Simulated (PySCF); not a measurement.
A geometry optimisation, step by step.

C4H11P.
Bonds: C1–C2, C2–P3, P3–C4, C4–C5. Hydrogens: H6, H7, H8 on C1; H9, H10 on C2; H11 on P3; H12, H13 on C4; H14, H15, H16 on C5.

Method: PBE0-D3(BJ)/def2-TZVP geometry optimisation, gas phase in PySCF; density fitting, grid level 2; the optimiser is geomeTRIC in internal coordinates, started from a GFN2-xTB structure with every atom displaced at random (about 0.01 Å). 7 of its 8 geometries are shown. The frame can shift and turn from step to step; on so coarse a grid that alone can change the energy by a few meV, and forces under 0.02 eV/Å are noise.

Step 0: E = -13609.6002 eV, largest atomic force 1.838 eV/Å
```
atom  x, y, z in Å  |  force x, y, z in eV/Å
C1      2.726    0.209   -0.397   -1.336   1.185  -0.435
C2      1.344   -0.463   -0.359    0.721   0.326   1.000
P3      0.129    0.459    0.726    0.765  -0.646   0.117
C4     -1.364   -0.452    0.231   -1.547  -0.044  -0.064
C5     -2.652    0.236    0.738    1.038  -0.006   0.822
H6      3.114    0.334    0.598    0.334  -0.056   0.461
H7      3.414   -0.338   -1.011    0.489  -0.383  -0.291
H8      2.627    1.238   -0.831    0.147  -0.741   0.269
H9      0.933   -0.549   -1.345   -0.254  -0.168  -0.659
H10     1.457   -1.466    0.071   -0.156   0.055  -0.107
H11    -0.050    1.527   -0.147   -0.080   0.612  -0.382
H12    -1.324   -1.458    0.670    0.138   0.094  -0.186
H13    -1.462   -0.542   -0.864    0.299  -0.152   0.277
H14    -2.633    0.341    1.839    0.003  -0.023  -0.391
H15    -2.738    1.231    0.325   -0.062   0.386  -0.172
H16    -3.540   -0.309    0.485   -0.499  -0.438  -0.260
```

Step 1: E = -13609.7095 eV, largest atomic force 0.250 eV/Å
```
atom  x, y, z in Å  |  force x, y, z in eV/Å
C1      2.636    0.459   -0.541    0.075  -0.116   0.007
C2      1.395   -0.412   -0.435   -0.209   0.003  -0.137
P3      0.152    0.348    0.711   -0.026   0.102  -0.159
C4     -1.401   -0.554    0.244    0.083   0.110  -0.006
C5     -2.608    0.056    0.943   -0.074  -0.039  -0.234
H6      3.080    0.637    0.444   -0.007   0.006  -0.077
H7      3.396   -0.011   -1.177   -0.086   0.097   0.079
H8      2.379    1.429   -0.974    0.086   0.030  -0.011
H9      0.946   -0.564   -1.426    0.070  -0.013   0.123
H10     1.646   -1.400   -0.039    0.018  -0.008   0.016
H11    -0.091    1.507   -0.093    0.014  -0.097   0.135
H12    -1.268   -1.592    0.556   -0.001  -0.076   0.016
H13    -1.528   -0.554   -0.843   -0.012  -0.021   0.051
H14    -2.470    0.058    2.023   -0.025   0.018   0.109
H15    -2.763    1.091    0.621   -0.002  -0.046   0.052
H16    -3.524   -0.501    0.714    0.096   0.050   0.035
```

Step 2: E = -13609.7163 eV, largest atomic force 0.083 eV/Å
```
atom  x, y, z in Å  |  force x, y, z in eV/Å
C1      2.640    0.451   -0.547   -0.008  -0.053   0.007
C2      1.382   -0.399   -0.438   -0.036   0.066  -0.027
P3      0.151    0.367    0.714    0.015  -0.029  -0.038
C4     -1.391   -0.548    0.251    0.036   0.059   0.046
C5     -2.612    0.048    0.937   -0.013  -0.030  -0.050
H6      3.089    0.622    0.435   -0.002  -0.001  -0.001
H7      3.390   -0.031   -1.179   -0.003   0.008  -0.001
H8      2.415    1.428   -0.981    0.010   0.006  -0.005
H9      0.932   -0.552   -1.424    0.019  -0.003   0.012
H10     1.626   -1.388   -0.039    0.002  -0.002   0.013
H11    -0.098    1.528   -0.072   -0.012  -0.007   0.022
H12    -1.249   -1.587    0.567   -0.001   0.000   0.004
H13    -1.517   -0.555   -0.835   -0.007  -0.019  -0.007
H14    -2.488    0.057    2.022   -0.009   0.002   0.004
H15    -2.781    1.078    0.615    0.004   0.002   0.011
H16    -3.514   -0.523    0.704    0.006   0.002   0.009
```

Step 4: E = -13609.7181 eV, largest atomic force 0.026 eV/Å
```
atom  x, y, z in Å  |  force x, y, z in eV/Å
C1      2.649    0.441   -0.550    0.002   0.011   0.003
C2      1.371   -0.377   -0.448    0.022   0.000   0.013
P3      0.153    0.388    0.716    0.011  -0.003   0.011
C4     -1.380   -0.543    0.265   -0.007  -0.008  -0.003
C5     -2.617    0.038    0.932    0.005   0.009   0.019
H6      3.102    0.592    0.433    0.000  -0.002   0.004
H7      3.385   -0.054   -1.186    0.004  -0.007  -0.006
H8      2.453    1.428   -0.977   -0.008  -0.003   0.003
H9      0.920   -0.520   -1.434   -0.004   0.006  -0.013
H10     1.598   -1.373   -0.052   -0.012  -0.005  -0.006
H11    -0.114    1.551   -0.059   -0.012   0.008  -0.010
H12    -1.226   -1.576    0.594   -0.001   0.004   0.004
H13    -1.502   -0.570   -0.822    0.004  -0.006  -0.003
H14    -2.507    0.061    2.019    0.003  -0.004  -0.007
H15    -2.802    1.062    0.600    0.000   0.002  -0.004
H16    -3.506   -0.552    0.697   -0.006  -0.004  -0.005
```

Step 5: E = -13609.7185 eV, largest atomic force 0.033 eV/Å
```
atom  x, y, z in Å  |  force x, y, z in eV/Å
C1      2.653    0.439   -0.548    0.007   0.008   0.002
C2      1.367   -0.367   -0.455    0.011  -0.024   0.005
P3      0.154    0.394    0.715    0.003   0.024   0.005
C4     -1.377   -0.546    0.273   -0.008  -0.028  -0.016
C5     -2.618    0.035    0.931    0.001   0.013   0.011
H6      3.108    0.574    0.436    0.000  -0.001  -0.002
H7      3.385   -0.058   -1.190   -0.002   0.002   0.001
H8      2.468    1.432   -0.964   -0.003  -0.001   0.002
H9      0.916   -0.497   -1.444   -0.001   0.009  -0.001
H10     1.582   -1.369   -0.069   -0.006   0.000  -0.009
H11    -0.126    1.556   -0.059   -0.005  -0.006  -0.002
H12    -1.218   -1.574    0.615   -0.002   0.002   0.005
H13    -1.496   -0.589   -0.813    0.004   0.003   0.004
H14    -2.511    0.070    2.017    0.002  -0.002  -0.001
H15    -2.807    1.056    0.587   -0.001  -0.003  -0.002
H16    -3.503   -0.562    0.699   -0.001   0.002  -0.002
```

Step 6: E = -13609.7188 eV, largest atomic force 0.035 eV/Å
```
atom  x, y, z in Å  |  force x, y, z in eV/Å
C1      2.657    0.438   -0.545    0.006   0.001   0.002
C2      1.364   -0.358   -0.465   -0.002  -0.028  -0.004
P3      0.153    0.399    0.711   -0.002   0.031  -0.002
C4     -1.373   -0.553    0.282   -0.003  -0.031  -0.016
C5     -2.617    0.035    0.929   -0.002   0.010  -0.001
H6      3.112    0.554    0.442   -0.001  -0.001  -0.005
H7      3.384   -0.056   -1.194   -0.005   0.007   0.005
H8      2.480    1.439   -0.946    0.002   0.001   0.001
H9      0.914   -0.471   -1.456    0.003   0.008   0.007
H10     1.568   -1.367   -0.091    0.002   0.004  -0.006
H11    -0.140    1.557   -0.064    0.000  -0.012   0.004
H12    -1.212   -1.575    0.640   -0.002   0.001   0.004
H13    -1.492   -0.613   -0.804    0.002   0.008   0.006
H14    -2.512    0.084    2.015    0.001   0.000   0.004
H15    -2.808    1.050    0.571   -0.001  -0.004   0.000
H16    -3.501   -0.568    0.704    0.003   0.005   0.002
```

Step 7: E = -13609.7190 eV, largest atomic force under 0.02 eV/Å
```
atom  x, y, z in Å  |  force x, y, z in eV/Å
C1      2.659    0.439   -0.541    0.002  -0.002   0.001
C2      1.362   -0.353   -0.473   -0.008  -0.015  -0.007
P3      0.153    0.399    0.708   -0.002   0.017  -0.004
C4     -1.372   -0.560    0.287    0.000  -0.017  -0.006
C5     -2.616    0.035    0.928   -0.002   0.003  -0.006
H6      3.113    0.541    0.447    0.000  -0.001  -0.003
H7      3.385   -0.049   -1.196   -0.003   0.006   0.003
H8      2.486    1.446   -0.930    0.003   0.002   0.001
H9      0.914   -0.452   -1.466    0.003   0.003   0.006
H10     1.560   -1.367   -0.109    0.004   0.003  -0.001
H11    -0.151    1.554   -0.069    0.002  -0.008   0.004
H12    -1.211   -1.578    0.658   -0.002   0.000   0.001
H13    -1.490   -0.633   -0.798    0.001   0.007   0.003
H14    -2.511    0.096    2.014    0.000   0.002   0.004
H15    -2.805    1.046    0.559    0.000  -0.002   0.001
H16    -3.500   -0.568    0.710    0.003   0.003   0.003
```

Q: Summarise the path.

A: The energy falls by 2.74 kcal/mol from step 0 to step 7; nine tenths of that is first reached at step 1. It falls at every step. The largest force goes from 1.838 to under 0.02 eV/Å. Among the bonds P3–H11 changes most (a near tie, within 0.001 Å, with another), from 1.391 to 1.424 Å; the atoms move by 0.036 Å rms after alignment.

What follows is the cost of the whole optimisation. Hardware: one thread of an Arm Neoverse V1 (shared host). Cost: 2.7 min, 1.1 GiB resident at most.
